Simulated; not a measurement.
Born–Oppenheimer molecular dynamics of BFH$_{3}$N (6 atoms, charge 0, multiplicity 1). It goes on from the last frame of an earlier run, with new velocities.

Theory: RKS PBE/cc-pVDZ.

```
ensemble        : NVT, Nosé–Hoover chain
time step       : 0.25 fs
steps asked     : 250
set temperature : 1000 K
thermostat      : time constant 100 fs, chain length 5
seed            : 562766
```

First frame:

```xyz
6
Properties=species:S:1:pos:R:3
B 0.112 0.032 0.018
F -0.044 -0.654 1.111
N 1.270 0.033 -0.753
H 1.961 -0.379 -0.128
H 1.313 0.148 -1.764
H -0.862 0.551 -0.444
```

(1) What does the run give?

(2) What happens to the structure?

(3) How do temperature and energy run in time?

Answers

(1) The run went to its last step.

```yaml
steps_done: 250
time_covered: 62.5 fs
mean_temperature_over_the_second_half: 977 K
spread_of_the_potential_energy_over_the_second_half: 28.3 meV per atom
mean_potential_energy_of_the_second_half_above_the_start: 2.9 meV per atom
```

The conserved energy stayed within 0.17 meV per atom of its start (net change 0.11 meV per atom), so the integration is sound. A run of 0.062 ps of so small a system gives no equilibrium averages.

(2) The same pairs are bonded in the first frame and the last. Pairs count as bonded within 1.25 times the sum of covalent radii (0.12 Å more for H–H). Another seed would give other details.

(3) 
```csv
time (fs),T (K),potential energy less start (eV),conserved less start (meV/atom)
0,1000,0.000,0.00
5,775,0.117,0.04
10,1199,-0.102,0.02
15,1272,-0.139,0.01
20,791,0.111,0.06
25,1597,-0.306,0.00
30,413,0.307,0.12
35,1096,-0.046,0.03
40,1287,-0.144,0.05
45,856,0.080,0.09
50,793,0.113,0.12
55,1399,-0.200,0.07
60,725,0.150,0.10
```

The run took 6.4 min on 1 thread of Arm Neoverse N1 (shared host), peak memory 0.089 GiB.
